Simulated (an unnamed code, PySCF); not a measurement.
Molecule: C2H3F3Si (charge 0, singlet). SMILES: C=C[Si](F)(F)F
Geometry from a B3LYP-D3(BJ)/def2-TZVP (unnamed code) optimisation:
```xyz
9

C      2.3802    -0.3727    -0.1325
C      1.3690     0.0526     0.6229
Si    -0.3607     0.0621     0.0347
F     -0.4527    -0.4910    -1.4463
F     -1.3024    -0.8316     0.9415
F     -0.9844     1.5176     0.0445
H      2.2277    -0.7374    -1.1416
H      3.4029    -0.3737     0.2275
H      1.5783     0.4080     1.6280
```
Charge 0, spin multiplicity 1.


Wanted: enthalpy of formation at 298 K (from the atomisation energy, B3LYP-D3(BJ)/def2-TZVP harmonic zero-point and thermal terms from PySCF, and the atoms' enthalpies of formation in the G2/97 table, which holds older values for B and Si; no spin-orbit terms, and no core term in the frozen-core levels), in kcal/mol. Cores are frozen in the correlated levels unless marked. Open shells are spin-unrestricted. Spin-orbit coupling is left out. Non-relativistic. The coupled-cluster limit lacks core correlation, which all-electron functionals hold. CBS(X,Y): correlation extrapolated as X^-3; Hartree-Fock from the larger set.

```tsv
level	program	enthalpy of formation at 298 K (kcal/mol)
HF/cc-pV(T+d)Z	unnamed code	-33.8
HF/aug-cc-pV(Q+d)Z	unnamed code	-38.8
```

### Question
Estimate the value at CCSD(T)/CBS(aug-cc-pV(T+d)Z,aug-cc-pV(Q+d)Z) as computed with the unnamed code.

### Answer
-278.9 kcal/mol
